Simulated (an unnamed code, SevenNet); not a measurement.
**Volume per atom of 1T (CdI2-type) ZrSe₂ at several levels of theory**

No measured value is used here.

| level (code) | value (Å³/atom) |
|---|---|
| SevenNet-l3i5 | 28.20 |
| LDA (unnamed code) | [?] |
| PBE (unnamed code) | 28.69 |
| rVV10 (unnamed code) | 26.03 |
| HSE06 (unnamed code) | 28.09 |
| HSE06-D3(BJ) (unnamed code) | [?] |

Question: Some entries are withheld; supply them.

Answer: 
- LDA (unnamed code), value (Å³/atom): 23.43
- HSE06-D3(BJ) (unnamed code), value (Å³/atom): 23.74

LDA: LDA has no dispersion term either, though it tends to give short spacings of layers, chains or molecules. PBE: for a layered or molecular solid the relaxed cell lies over 5 % above the published volume, where the minimum can be shallow. PBE, HSE06: the cell comes from a level without a dispersion term, which matters for the spacing of layers, chains or molecules. Cutoffs and k meshes differ between the levels. The unnamed code's density-functional and Hartree–Fock values are scalar-relativistic unless marked +SOC, with PAW data made under PBE.

Machine-learned potentials (SevenNet-l3i5) are trained on DFT data: a solid inside that data is no test of them.
